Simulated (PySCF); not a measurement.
SMILES [H]/N=C\OCC, C$_{3}$H$_{7}$NO

Cartesian coordinates in Å; atom numbers follow the order of the lines, from 1:
```xyz
12

C    -1.8103    0.2842    0.0021
C    -0.4119   -0.3085    0.0722
O     0.5310    0.7334   -0.1481
C     1.7430    0.6658    0.4222
N     2.3004   -0.2155    1.1096
H    -2.5492   -0.5007    0.1372
H    -1.9365    1.0321    0.7805
H    -1.9654    0.7580   -0.9633
H    -0.2759   -1.0817   -0.6948
H    -0.2520   -0.7613    1.0597
H     2.2950    1.5749    0.2020
H     1.7637   -1.0608    1.2881
```

Method used: PySCF, quadratic response wB97X-D/aug-cc-pVDZ first hyperpolarisability, Taylor convention, gas phase. Geometry: GFN2-xTB, dihedral held. The dihedral C1–C2–O3–C4 is held at 150°.

(1) Give the tensor of the static β(0;0,0) in the axes of these coordinates.

Results:

(1) In au, Taylor convention; rows are the first index (the induced dipole):
```
      xx     yy     zz     xy     xz     yz
x  -40.5  +20.6  -10.4  +31.1  -32.5   -2.6
y  +31.1  +11.7   -0.9  +20.6   -2.6  +16.6
z  -32.5  +16.6  -24.0   -2.6  -10.4   -0.9
```
Norm of βᵢ = ⅓ Σⱼ (βᵢⱼⱼ + βⱼᵢⱼ + βⱼⱼᵢ): 65.4 au, hyper-Rayleigh value 36.9 au.

Time and hardware: the PySCF run behind this (12 atoms in its input) needed 26 s on one thread of Arm Neoverse V1, with a peak memory of 0.6 GiB. The host was shared with other jobs.
